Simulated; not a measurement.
# How the enthalpy of formation of GeSe (Pnma, No. 62) moves with the method

No measured value is used here. The values are static-lattice energies at 0 K, without zero-point or thermal terms, against diamond-structure Ge and trigonal Se.

```json
[
 {"level (code)": "LDA", "value (eV/atom)": "-0.223"},
 {"level (code)": "PBE", "value (eV/atom)": "-0.227"},
 {"level (code)": "PBEsol", "value (eV/atom)": "-0.233"},
 {"level (code)": "PBE-D3(BJ)", "value (eV/atom)": "-0.276"},
 {"level (code)": "PBE-D4", "value (eV/atom)": "-0.291"},
 {"level (code)": "HSE06", "value (eV/atom)": "-0.185"},
 {"level (code)": "PBE0", "value (eV/atom)": "-0.189"}
]
```

LDA: LDA has no dispersion term either, though it tends to give short spacings of layers, chains or molecules. PBE, PBEsol, HSE06, PBE0: the cell comes from a level without a dispersion term, which matters for the spacing of layers, chains or molecules. PBE-D3(BJ), PBE-D4: a distance lies near a switch of the dispersion term, which can move the cell. Values are at the level's own equilibrium cell; HSE06 at the PBEsol cell for GeSe, with the selenium reference relaxed under HSE06; PBE0 at the PBEsol cell. The program's density-functional and Hartree–Fock values are scalar-relativistic unless marked +SOC, with PAW data made under PBE.

The program is a first-principles code.
